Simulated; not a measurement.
Reactions of C3H3F2N (`FC1(F)CC=N1`).

Gas-phase electronic energies from the program, PBE0-D4/def2-TZVP geometries. CCSD(T)/CBS is the MP2 limit (def2-TZVPP, def2-QZVPP) plus CCSD(T) − MP2 in def2-TZVPP, frozen cores. This one scheme is used for every species, atoms too. No spin–orbit coupling; open shells (•) take unrestricted orbitals. Spin–orbit coupling would lower the free atoms: a little for C, F. One conformer a species, not always the lowest.

Task: Order these by ΔE at CCSD(T)/CBS, lowest first. (Estimate.)
A. `FC1(F)CC=N1` → `FCC1(F)C=N1`
B. `FC1(F)CC=N1` → 3 C• + 2 F• + 3 H• + N•
C. `FC1(F)CC=N1` → `N=C1[C@@H](F)[C@@H]1F`
D. `FC1(F)CC=N1` → `FCC1=C(F)N1`
E. `FC1(F)CC=N1` → `NC=C=C(F)F`

Result: E (+18.8 kcal/mol), A (+23.0 kcal/mol), C (+34.5 kcal/mol), D (+65.5 kcal/mol), B (+906.1 kcal/mol).

Largest T1 diagnostic: 0.014, for `NC=C=C(F)F`.

Wall-clock times of runs on species here: CCSD(T)/def2-TZVPP single point (5 runs), 1.8 to 3.7 min each. They ran on 4 threads of various Arm Neoverse processors. Shared hosts; development build.
